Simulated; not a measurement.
System: InSe (R3m, No. 160). Method: PBE (plane waves, PAW).

Run with plane-wave cutoff 520 eV, scalar-relativistic PAW data made under PBE.

Computed at the level's own relaxed cell.

**Question.** What does this level give for the lattice constant a and c axis length?

**Answer.** 
lattice constant a: 4.087 Å
c axis length: 27.839 Å

Note: for a layered or molecular solid the relaxed cell lies over 5 % above the published volume, where the minimum can be shallow; the cell comes from a level without a dispersion term, which matters for the spacing of layers, chains or molecules; the volume lies 15 % above that of the published cell.

Spin–orbit coupling is not included.
